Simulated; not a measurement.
Compare A (`C=CNCF`) with its isomer B (`C/C=C(\N)F`).

Program: an electronic-structure code. Geometries: PBE0-D4/def2-TZVP. ΔE: electronic, gas phase. CCSD(T)/CBS adds triple-zeta CCSD(T) − MP2 to the extrapolated MP2 energy (def2 sets, frozen cores). Functionals use def2-TZVPP. B3LYP here is the variant with VWN-RPA as its local correlation; programs differ in this. One conformer a species, not always the lowest.

Problem. Which is lower in electronic energy at CCSD(T)/CBS, and by how much? (An estimate is asked.)

Solution. The calculation gave: B, by 21.4 kJ/mol.

Problem. Give E(B) − E(A) in kJ/mol with B3LYP, MP2/def2-TZVPP, CCSD(T)/def2-TZVPP, ωB97M-V, r2SCAN-D4, CCSD/def2-TZVPP, HF/def2-TZVPP. (Best estimate.)

Solution. Computed: B3LYP -21.4, MP2/def2-TZVPP -24.0, CCSD(T)/def2-TZVPP -21.7, ωB97M-V -24.3, r2SCAN-D4 -27.6, CCSD/def2-TZVPP -21.8, HF/def2-TZVPP -18.3. None reverses the order clearly.

Largest T1 diagnostic: 0.012.

In def2-TZVPP, CCSD(T) changes the Hartree–Fock value by −3.4 kJ/mol (the triples alone add +0.1 kJ/mol) and MP2 changes it by −5.7 kJ/mol.

Wall-clock times of runs on species here (11 atoms): PBE0-D4/def2-TZVPP single point (2 runs), 1.9 to 2.4 s each; PBE0-D4/def2-TZVP vibrational analysis, 2.7 min. They ran on 4 threads of Arm Neoverse V2 (where recorded). Some hosts were shared, and the program was a development build.
